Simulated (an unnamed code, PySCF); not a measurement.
Wanted: the gas-phase enthalpy of formation of C=C/C=C\C at 298 K. Reaction (SMILES): C=C/C=C\C + 3 C (CH4) -> 2 C=C (C2H4) [ethene] + 2 CC (C2H6) [ethane]; bond separation energy.

Each molecule is optimised on its own at B3LYP-D3(BJ)/def2-TZVP (unnamed code), one conformer each, not searched for the lowest. Correlated levels leave the core frozen unless marked. Open shells are spin-unrestricted. No spin-orbit coupling. Non-relativistic. Basis-set limits of correlation are two-point, X^-3; Hartree-Fock from the larger set. The bracket is a focal-point correction in the basis named. Unstable Hartree-Fock reference: C=C/C=C\C. Thermal terms are rigid-rotor harmonic-oscillator values from B3LYP-D3(BJ) frequencies (PySCF) at 298.15 K and 1 atm. 1 Eh = 627.5095 kcal/mol. PBE is always shown; the other two functionals were drawn at random. The atomisation route leaves out scalar relativity and anharmonic zero-point terms, the atoms' spin-orbit terms, and in the frozen-core level the core correlation. Atomic data: G2/97 table in ASE.

Tabulated enthalpies of formation of the partners: C (CH4) -17.8 kcal/mol, ATcT 1.112; C=C (C2H4) 12.6 kcal/mol, ATcT 1.112; CC (C2H6) -20.0 kcal/mol, ATcT 1.112. G2/97 and CRC values are older and not checked against later work.

```csv
level,computed ΔH of the reaction (kcal/mol),ΔHf by atomisation and measured atoms (kcal/mol)
PBE/def2-TZVPD (unnamed code),20.0,-5.3
B3LYP-D3(BJ)/def2-TZVPD (unnamed code + dftd3),19.5,17.2
wB97M-V/def2-TZVPD (unnamed code),17.3,21.2
"RI-MP2/CBS(cc-pVTZ,cc-pVQZ)+[CCSD(T)-MP2]/cc-pVTZ (unnamed code)",17.8,22.9
```

Problem. Derive ΔHf from the reaction at each level, and compare how far the levels part by the two routes.

Solution. 
The partners sum to 38.6 kcal/mol (products minus other reactants), so ΔHf = (38.6 - ΔH):
- PBE/def2-TZVPD: 18.6; errors -0.9 by the reaction, -24.8 by atomisation
- B3LYP-D3(BJ)/def2-TZVPD: 19.1; errors -0.4 by the reaction, -2.3 by atomisation
- wB97M-V/def2-TZVPD: 21.3; errors +1.8 by the reaction, +1.7 by atomisation
- RI-MP2/CBS(cc-pVTZ,cc-pVQZ)+[CCSD(T)-MP2]/cc-pVTZ: 20.8; errors +1.3 by the reaction, +3.4 by atomisation
All levels span 2.7 kcal/mol by the reaction and 28.2 by atomisation; without PBE they span 2.2 and 5.7. The errors are against the measured 19.5 kcal/mol (CRC Handbook).
